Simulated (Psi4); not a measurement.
# C2H2N2S (1,3,4-Thiadiazole): BLYP/def2-SVP

What is the vertical ionisation energy of C2H2N2S (1,3,4-Thiadiazole) at BLYP/def2-SVP? 

The results are computed with Psi4 1.11.

1 further run of the same task is left out (set aside as unsound or not needed).

### Step 1. The molecule

C2H2N2S: 7 atoms, total charge 0, spin state singlet. As SMILES, `c1nncs1`. Geometry: relaxed at PBE0-D4/def2-TZVP.

Bond lengths: C1–N2 1.295 Å, N2–N3 1.351 Å, N3–C4 1.295 Å, C1–S5 1.712 Å, C4–S5 1.712 Å, C1–H6 1.081 Å, C4–H7 1.081 Å. Angles: C1–N2–N3 112.6°, N2–C1–S5 114.2°, N2–N3–C4 112.6°, N3–C4–S5 114.2°, C1–S5–C4 86.4°, N2–C1–H6 123.1°, S5–C1–H6 122.6°, N3–C4–H7 123.1°, S5–C4–H7 122.6°.

### Step 2. Energy and gradient at BLYP/def2-SVP

Input file calc.in:

```
memory 2200 mb

molecule molecule1 {
  0 1
  C     -0.441870     0.687030     0.847880
  N     -1.253510    -0.118070     0.239750
  N     -0.637390    -0.855000    -0.710930
  C      0.627200    -0.591640    -0.801710
  S      1.175790     0.605040     0.293010
  H     -0.754010     1.354990     1.638180
  H      1.283780    -1.082350    -1.506180
  symmetry c1
}

set basis def2-SVP
set reference rks
set puream true
set e_convergence 1e-09
set d_convergence 1e-08
set scf_type pk
set dft_radial_points 99
set dft_spherical_points 590

energy_value, wavefunction = gradient("blyp", return_wfn=True)
oeprop(wavefunction, "LOWDIN_CHARGES", "MULLIKEN_CHARGES", "WIBERG_LOWDIN_INDICES", title="BLYP")
print_variables()
```

Command:

```sh
$ psi4 -i calc.in -o calc.out -n 1
```

calc.out:

```text
[...]
  Running in c1 symmetry.
[...]
  Nuclear repulsion =  208.478373458827093
[...]
  Multiplicity = 1
[...]
  Nalpha       = 22
  Nbeta        = 22
[...]
    Number of basis functions: 84
[...]
   @RKS iter   1:  -584.31097336075459    4.46496e-01   1.03627e-02 ADIIS/DIIS
[...]
   @RKS iter  14:  -584.74910173614671   -9.09495e-13   7.70879e-10 DIIS
[...]
    Orbital Energies [Eh]
    ---------------------
    Doubly Occupied:
       1A    -88.149635     2A    -14.047773     3A    -14.047545
       4A     -9.987722     5A     -9.987685     6A     -7.728969
       7A     -5.763280     8A     -5.759616     9A     -5.757269
      10A     -0.946932    11A     -0.746925    12A     -0.742286
      13A     -0.566440    14A     -0.532763    15A     -0.463327
      16A     -0.398972    17A     -0.387413    18A     -0.382540
      19A     -0.271880    20A     -0.263777    21A     -0.258974
      22A     -0.213152
[...]
  @RKS Final Energy:  -584.74910173614671
   => Energetics <=
    Nuclear Repulsion Energy =            208.4783734588270931
    One-Electron Energy =               -1215.1357228118561125
    Two-Electron Energy =                 472.9356037176443692
    DFT Exchange-Correlation Energy =     -51.0273561007620131
    Empirical Dispersion Energy =           0.0000000000000000
    VV10 Nonlocal Energy =                  0.0000000000000000
    Total Energy =                       -584.7491017361467129
[...]
 Multipole Moments:
 ------------------------------------------------------------------------------------
     Multipole            Electronic (a.u.)      Nuclear  (a.u.)        Total (a.u.)
 ------------------------------------------------------------------------------------
 L = 1.  Multiply by 2.5417464519 to convert [e a0] to [Debye]
 Dipole X            :          0.8314520            0.2273919            1.0588439
 Dipole Y            :          0.4278358            0.1170480            0.5448838
 Dipole Z            :          0.2072153            0.0566405            0.2638559
 Magnitude           :                                                    1.2197003
[...]
  -Total Gradient:
     Atom            X                  Y                   Z
    ------   -----------------  -----------------  -----------------
       1        0.003356672161    -0.009194924003    -0.010611417493
       2        0.024599577850     0.006948787177     0.000148409753
       3        0.017917810087     0.014928823861     0.010450925183
       4       -0.009407785321     0.006085572648     0.009096380729
       5       -0.031283802378    -0.016102452171    -0.007793871856
       6        0.002972469830    -0.007982076698    -0.009224263069
       7       -0.008149307432     0.005319164392     0.007935246187
[...]
  Mulliken Charges: (a.u.)
   Center  Symbol    Alpha    Beta     Spin     Total
       1     C     3.01088  3.01088  0.00000 -0.02176
       2     N     3.52789  3.52789  0.00000 -0.05578
       3     N     3.52789  3.52789  0.00000 -0.05579
       4     C     3.01088  3.01088  0.00000 -0.02176
       5     S     7.95097  7.95097  0.00000  0.09806
       6     H     0.48574  0.48574  0.00000  0.02851
       7     H     0.48574  0.48574  0.00000  0.02851
   Total alpha = 22.00000, Total beta = 22.00000, Total charge =  0.00000
  Lowdin Charges: (a.u.)
[...]
```

Wall time 17 s (1 thread of Intel Xeon Platinum 8375C at 2.90GHz (Ice Lake), shared host); peak memory 1.1 GiB.

### Step 3. The doublet cation: the energy at UBLYP/def2-SVP

Input file c2h2n2s.json:

```json
{
  "schema_name": "qcschema_input",
  "schema_version": 1,
  "molecule": {
    "schema_name": "qcschema_molecule",
    "schema_version": 2,
    "symbols": ["C", "N", "N", "C", "S", "H", "H"],
    "geometry": [-0.83501328, 1.29829854, 1.60226099, -2.36879059, -0.22311996, 0.45306184, -1.20449253, -1.61571584, -1.34346299, 1.18523623, -1.11803756, -1.51501233, 2.22192108, 1.14335989, 0.55370865, -1.4248724, 2.56056, 3.09571154, 2.4259926, -2.04534507, -2.84626769],
    "molecular_charge": 1,
    "molecular_multiplicity": 2,
    "fix_symmetry": "c1",
    "fix_com": true,
    "fix_orientation": true
  },
  "driver": "energy",
  "model": {
    "method": "blyp",
    "basis": "def2-SVP"
  },
  "keywords": {
    "reference": "uks",
    "puream": true,
    "e_convergence": 1e-09,
    "d_convergence": 1e-08,
    "scf_type": "pk",
    "dft_radial_points": 99,
    "dft_spherical_points": 590,
    "maxiter": 100,
    "scf_properties": ["LOWDIN_CHARGES", "DIPOLE", "WIBERG_LOWDIN_INDICES"]
  }
}
```

Command:

```sh
$ psi4 --qcschema c2h2n2s.json -n 1 --memory 2200MB
```

stdout:

```text
[...]
  Running in c1 symmetry.
[...]
  Nuclear repulsion =  208.478373714105828
[...]
  Multiplicity = 2
[...]
  Nalpha       = 22
  Nbeta        = 21
[...]
    Number of basis functions: 84
[...]
   @UKS iter   1:  -583.95999542973925    7.97474e-01   9.45923e-03 DIIS/ADIIS
[...]
   @UKS iter  17:  -584.40025212137527   -2.38742e-12   2.04227e-09 DIIS
[...]
   @S^2 Observed:                7.540332652E-01
[...]
    Orbital Energies [Eh]
    ---------------------
    Alpha Occupied:
       1A    -88.406078     2A    -14.366033     3A    -14.365809
       4A    -10.254612     5A    -10.254574     6A     -7.983936
       7A     -6.020045     8A     -6.013765     9A     -6.011825
      10A     -1.232631    11A     -1.022473    12A     -1.006747
      13A     -0.842673    14A     -0.782955    15A     -0.725539
      16A     -0.668115    17A     -0.638325    18A     -0.630492
      19A     -0.553387    20A     -0.540051    21A     -0.523212
      22A     -0.522413
    Alpha Virtual:
      23A     -0.316525    24A     -0.288365    25A     -0.251048
[...]
  @UKS Final Energy:  -584.40025212137527
   => Energetics <=
    Nuclear Repulsion Energy =            208.4783737141058282
    One-Electron Energy =               -1203.4600014654060942
    Two-Electron Energy =                 461.2338916448186410
    DFT Exchange-Correlation Energy =     -50.6525160148936706
    Empirical Dispersion Energy =           0.0000000000000000
    VV10 Nonlocal Energy =                  0.0000000000000000
    Total Energy =                       -584.4002521213752743
[...]
 Multipole Moments:
 ------------------------------------------------------------------------------------
     Multipole            Electronic (a.u.)      Nuclear  (a.u.)        Total (a.u.)
 ------------------------------------------------------------------------------------
 L = 1.  Multiply by 2.5417464519 to convert [e a0] to [Debye]
 Dipole X            :        -12.9543901           13.6402133            0.6858233
 Dipole Y            :         -6.6657611            7.0186884            0.3529273
 Dipole Z            :         -3.2285588            3.3994662            0.1709073
 Magnitude           :                                                    0.7900130
[...]
```

The result, in JSON:

```text
{
 "driver": "energy",
 "model": {
  "method": "blyp",
  "basis": "def2-SVP"
 },
 "success": true,
 "return_result": -584.4002521213753,
 "properties": {
  "calcinfo_nbasis": 84,
  "calcinfo_nmo": 84,
  "calcinfo_nalpha": 22,
  "calcinfo_nbeta": 21,
  "calcinfo_natom": 7,
  "nuclear_repulsion_energy": 208.47837371410583,
  "return_energy": -584.4002521213753,
  "scf_one_electron_energy": -1203.460001465406,
  "scf_two_electron_energy": 461.23389164481864,
  "scf_xc_energy": -50.65251601489367,
  "scf_dipole_moment": [0.6858232866532035, 0.3529273382867899, 0.17090732704507738],
  "scf_total_energy": -584.4002521213753,
  "scf_iterations": 17
 }
}
```

Run time: 23 s. Hardware: 1 thread of Intel Xeon Platinum 8375C at 2.90GHz (Ice Lake), shared host; peak memory 1.1 GiB.

### Step 4. What came out

Level: BLYP/def2-SVP.

| quantity | value |
| --- | --- |
| singlet C2H2N2S: total energy | -584.74910 Eh |
| singlet C2H2N2S: dipole moment | 3.10 D |
| singlet C2H2N2S: HOMO energy | -5.80 eV |
| singlet C2H2N2S: LUMO energy | -1.86 eV |
| singlet C2H2N2S: HOMO–LUMO gap | 3.95 eV |
| singlet C2H2N2S: largest force on an atom | 1.853 eV/Å |
| doublet cation: total energy | -584.40025 Eh |
| doublet cation: HOMO energy (highest over α and β) | -14.03 eV |
| doublet cation: LUMO energy (lowest over α and β) | -13.18 eV |
| doublet cation: ⟨S²⟩ | 0.754 |
| vertical ionisation energy (to the doublet cation) | 9.493 eV |

**Reading.** Removing an electron at fixed nuclei costs 9.49 eV (916 kJ/mol). The largest force (singlet C2H2N2S) is 1.85 eV/Å: the shape isn't a stationary point for this species at this level. The negative HOMO energy of the first species, 5.80 eV, lies 3.69 eV below that difference.
